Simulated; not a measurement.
## Zinc-blende AlP

All values below come from r²SCAN0 (PAW).

Settings: plane-wave cutoff 600 eV, 8×8×8 k mesh, scalar-relativistic PAW data made under PBE.

Cell: relaxed at this level.

```yaml
elastic constant C11: 144 GPa
elastic constant C12: 70.8 GPa
elastic constant C44: 69.6 GPa
Voigt–Reuss–Hill bulk modulus: 95.3 GPa
polycrystal shear modulus (Hill average): 53.8 GPa
young_modulus: 136 GPa
poisson_ratio: 0.262
```

Elastic constants are with the ions relaxed.

Cost on a shared machine: roughly 70 core-minutes.

The program is an electronic-structure code.
